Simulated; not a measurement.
One change: `OC(O)F` becomes `OC(O)Cl`.

PBE0-D4/def2-TZVP geometries, multiplicity 1. Each molecule was computed in one conformer, which needn't be the lowest.

```tsv
property	`OC(O)F`
ideal-gas entropy at 298 K and 1 bar (rigid rotor, harmonic PBE0-D4/def2-TZVP) / J/(mol·K)	280
HOMO–LUMO gap (ωB97M-V/def2-TZVPP) / eV	13.88
HOMO energy (PBE/def2-TZVPP) / eV	-7.24
HOMO–LUMO gap (PBE/def2-TZVPP) / eV	7.30
size of the dipole moment (ωB97M-V/def2-TZVPP) / D	2.13
size of the dipole moment (PBE/def2-TZVPP) / D	2.05
```

Question: What does the change do to each property? (An estimate is asked.)

Answer: the program gave:
| property | `OC(O)Cl` | shift |
| --- | --- | --- |
| ideal-gas entropy at 298 K and 1 bar (rigid rotor, harmonic PBE0-D4/def2-TZVP) / J/(mol·K) | 292 | 12 |
| HOMO–LUMO gap (ωB97M-V/def2-TZVPP) / eV | 13.22 | -0.66 |
| HOMO energy (PBE/def2-TZVPP) / eV | -7.00 | 0.24 |
| HOMO–LUMO gap (PBE/def2-TZVPP) / eV | 6.68 | -0.62 |
| size of the dipole moment (ωB97M-V/def2-TZVPP) / D | 2.17 | 0.04 |
| size of the dipole moment (PBE/def2-TZVPP) / D | 2.17 | 0.12 |

With PBE0 the HOMO rises by 0.45 eV and the LUMO falls by 0.15 eV, so the gap narrows by about 0.60 eV. PBE moves the HOMO by 0.24 eV and ωB97M-V by 0.59 eV. Dipoles are sizes alone; their direction can turn.

Positive LUMOs are unbound, so they and the gaps depend on the basis.

Wall times of runs on species here (7 atoms): PBE0-D4/def2-TZVPP single point (2 runs), 2.1 s each; B97M-V/def2-TZVPP single point (2 runs), 6.5 to 7 s each; PBE0-D4/def2-TZVP relaxation (2 runs), 15 to 17 s each; PBE0-D4/def2-TZVP vibrational analysis (2 runs), 60 to 63 s each. They ran on 2 threads of Arm Neoverse V1 or Arm Neoverse V2. The hosts were shared with other jobs. The program was a development build.
